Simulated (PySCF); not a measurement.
A GIAO shielding run with PySCF (density fitting, non-relativistic, gas phase) on SMILES CCPCC, C$_{4}$H$_{11}$P:

```
$ OMP_NUM_THREADS=1 python probes_run.py task.json out

{"job": {"kind": "nmr", "xc": "LC-wPBE", "basis": "pcSseg-1", "pop": false}, "charge": 0, "multiplicity": 1}
C      2.608264     0.241845    -0.435416
C      1.264042    -0.469832    -0.382991
P      0.037472     0.409627     0.708431
C     -1.522490    -0.497269     0.246549
C     -2.770879     0.177993     0.795796
H      3.031274     0.376103     0.572364
H      3.337948    -0.326789    -1.032175
H      2.516311     1.241094    -0.890135
H      0.850009    -0.603434    -1.396073
H      1.387536    -1.480200     0.043338
H     -0.165665     1.543475    -0.142970
H     -1.425211    -1.512774     0.667372
H     -1.588261    -0.614504    -0.848110
H     -2.723085     0.280803     1.891183
H     -2.899424     1.188024     0.375166
H     -3.676355    -0.398852     0.552250
```

Hardware: 1 thread of an Arm Neoverse V2, shared host.

Q: How large is the calculation?

A: 50 electrons, 147 basis functions and 783 auxiliary functions.

Q: How long does it take, and how much memory does it need?

A: 19 s of wall time, with 12 SCF cycles and 6 response iterations; peak memory 0.76 GiB. Times on a shared host scatter by some tens of per cent.

Q: And these other runs on the same molecule and hardware: GIAO shielding at B97-2/pcSseg-1; GIAO shielding at BHandHLYP/pcSseg-1; GIAO shielding at CAM-B3LYP/pcSseg-1; GIAO shielding at PBE0/6-311+G(2d,p); GIAO shielding at PBE0/6-31G; GIAO shielding at PBE0/6-31G*?

A: B97-2/pcSseg-1: 147 functions, 11 s; BHandHLYP/pcSseg-1: 147 functions, 11 s; CAM-B3LYP/pcSseg-1: 147 functions, 15 s; PBE0/6-311+G(2d,p): 209 functions, 19 s; PBE0/6-31G: 71 functions, 5.5 s; PBE0/6-31G*: 96 functions, 7.1 s.
